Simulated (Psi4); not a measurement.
# CH2N2 (methanediimine): CCSD(T)/def2-TZVP

Aim: the energy change on altering one bond length of CH2N2 (methanediimine) at CCSD(T)/def2-TZVP, from 2 runs. 

Program for the calculation: Psi4 1.11.

3 further runs of the same task are left out: 3 set aside as unsound or not needed.

## 1. The structure to begin with

The species is CH2N2 (5 atoms), meant as a singlet with charge 0. As SMILES, `N=C=N`. Geometry: relaxed at PBE0-D4/def2-TZVP.

Bond lengths: N1–C2 1.217 Å, C2–N3 1.217 Å, N1–H4 1.010 Å, N3–H5 1.010 Å. Angles: N1–C2–N3 171.2°, C2–N1–H4 119.5°, C2–N3–H5 119.5°.

## 2. The energy at CCSD(T)/def2-TZVP

Input file input.in:

```
memory 1600 mb

molecule mol {
  0 1
  N     -2.31115395    -0.37246502    -0.06612152
  C     -0.01528788    -0.26384356    -0.14297668
  N      2.26260688    -0.46464586    -0.38733716
  H     -3.34092240     1.17644900    -0.49537281
  H      3.40477625    -0.07547566     1.09180817
  units au
  symmetry c1
}

set basis def2-TZVP
set puream true
set e_convergence 1e-09
set d_convergence 1e-08
set scf_type pk
set num_frozen_docc 3

result, w = energy('ccsd(t)', return_wfn=True)
print_variables()
```

Launch:

```bash
$ psi4 -i input.in -o input.out -n 1
```

input.out:

```text
[...]
  Running in c1 symmetry.
[...]
  Nuclear repulsion =   60.379960346699470
[...]
  Multiplicity = 1
[...]
  Nalpha       = 11
  Nbeta        = 11
[...]
    Number of basis functions: 105
[...]
   @RHF iter   1:  -147.86714377427427   -7.39359e-01   4.46314e-03 DIIS/ADIIS
[...]
   @RHF iter  12:  -147.96208658549983   -1.00044e-11   8.11890e-09 DIIS
[...]
    Orbital Energies [Eh]
    ---------------------
    Doubly Occupied:
       1A    -15.576669     2A    -15.576628     3A    -11.362867
       4A     -1.289501     5A     -1.204886     6A     -0.799805
       7A     -0.741582     8A     -0.587590     9A     -0.579363
      10A     -0.427037    11A     -0.425865
[...]
  @RHF Final Energy:  -147.96208658549983
   => Energetics <=
    Nuclear Repulsion Energy =             60.3799603466994697
    One-Electron Energy =                -319.5405116369057623
    Two-Electron Energy =                 111.1984647047064669
    Total Energy =                       -147.9620865854998328
[...]
 Multipole Moments:
 ------------------------------------------------------------------------------------
     Multipole            Electronic (a.u.)      Nuclear  (a.u.)        Total (a.u.)
 ------------------------------------------------------------------------------------
 L = 1.  Multiply by 2.5417464519 to convert [e a0] to [Debye]
 Dipole X            :         -0.0051726            0.0505563            0.0453837
 Dipole Y            :         -0.0877161            0.8717852            0.7840690
 Dipole Z            :         -0.0476006            0.4722775            0.4246769
 Magnitude           :                                                    0.8928462
[...]
      * MP2 total energy                      = -148.506873455672434
[...]
      * CCSD total energy                     = -148.513082209612037
[...]
      * CCSD(T) total energy                  = -148.540923359660951
[...]
```

Wall time 31 s (1 thread of Intel Xeon 6975P-C (Granite Rapids), shared host); peak memory 1.4 GiB.

## 3. The distorted shape

Input file calc.dat:

```
memory 1.6 GB

molecule {
  0 1
  N     -0.787089    -0.852786     0.146720
  C      0.427831    -0.795306     0.106050
  N      1.633241    -0.901566    -0.023260
  H     -1.767940     0.622550    -0.262140
  H      2.237651    -0.695626     0.759470
  symmetry c1
  no_reorient
  no_com
}

set {
  basis def2-TZVP
  puream true
  e_convergence 1e-09
  d_convergence 1e-08
  scf_type pk
  num_frozen_docc 3
}

E, wfn = energy("ccsd(t)", return_wfn=True)
print_variables()
```

Launch:

```bash
$ psi4 calc.dat calc.out -n 1
```

calc.out:

```text
[...]
  Running in c1 symmetry.
[...]
  Nuclear repulsion =   58.078420079110721
[...]
  Multiplicity = 1
[...]
  Nalpha       = 11
  Nbeta        = 11
[...]
    Number of basis functions: 105
[...]
   @RHF iter   1:  -147.63734580570986   -8.54936e-01   4.87039e-03 DIIS/ADIIS
[...]
   @RHF iter  14:  -147.80012568583851   -4.77485e-11   9.18630e-09 DIIS
[...]
    Orbital Energies [Eh]
    ---------------------
    Doubly Occupied:
       1A    -15.615493     2A    -15.588448     3A    -11.352392
       4A     -1.283431     5A     -1.185225     6A     -0.779872
       7A     -0.612522     8A     -0.582643     9A     -0.566270
      10A     -0.426383    11A     -0.386770
[...]
  @RHF Final Energy:  -147.80012568583851
   => Energetics <=
    Nuclear Repulsion Energy =             58.0784200791107210
    One-Electron Energy =                -314.9981956768481837
    Two-Electron Energy =                 109.1196499118989323
    Total Energy =                       -147.8001256858385091
[...]
 Multipole Moments:
 ------------------------------------------------------------------------------------
     Multipole            Electronic (a.u.)      Nuclear  (a.u.)        Total (a.u.)
 ------------------------------------------------------------------------------------
 L = 1.  Multiply by 2.5417464519 to convert [e a0] to [Debye]
 Dipole X            :        -16.8293707           16.9314944            0.1021237
 Dipole Y            :         33.2254913          -32.3622704            0.8632209
 Dipole Z            :         -3.3785485            3.7753893            0.3968408
 Magnitude           :                                                    0.9555429
[...]
      * MP2 total energy                      = -148.369229504252615
[...]
      * CCSD total energy                     = -148.379906345496266
[...]
      * CCSD(T) total energy                  = -148.415758349100145
[...]
```

Wall time 38 s (1 thread of Intel Xeon 6975P-C (Granite Rapids), shared host); peak memory 1.4 GiB.

## 4. What came out

At CCSD(T)/def2-TZVP, 3 core orbitals frozen:

```
                                                         quantity          value
                                        first shape: total energy  -148.54092 Eh
                 first shape: HOMO energy (Hartree–Fock orbitals)      -11.59 eV
                 first shape: LUMO energy (Hartree–Fock orbitals)        3.41 eV
               first shape: HOMO–LUMO gap (Hartree–Fock orbitals)       15.00 eV
         first shape: correlation energy (3 core orbitals frozen)     -578.8 mEh
                                      first shape: (T) correction     -27.84 mEh
                                       first shape: T1 diagnostic          0.017
                                    distorted shape: total energy  -148.41576 Eh
             distorted shape: HOMO energy (Hartree–Fock orbitals)      -10.52 eV
             distorted shape: LUMO energy (Hartree–Fock orbitals)       -0.61 eV
           distorted shape: HOMO–LUMO gap (Hartree–Fock orbitals)        9.92 eV
     distorted shape: correlation energy (3 core orbitals frozen)     -615.6 mEh
                                  distorted shape: (T) correction     -35.85 mEh
                                   distorted shape: T1 diagnostic          0.022
energy change with the N1–H4 bond stretched from 1.010 to 1.818 Å       3.406 eV
```

**Reading.** One bond (distorted shape) is far stretched, which a spin-restricted single reference describes badly; perturbation theory on it can break down and give far too much correlation. With the N1–H4 bond stretched from 1.010 to 1.818 Å the energy rises by 3.41 eV (79 kcal/mol). The first shape isn't relaxed at this level, so the change isn't measured from a minimum. A restricted reference can't describe the breaking bond well at this length. The triples (first shape) make up 4.8 % of the correlation energy. The T1 diagnostic (distorted shape) of 0.022 is above the customary mark for such species, so a single reference may not serve. The triples (distorted shape) make up 5.8 % of the correlation energy.
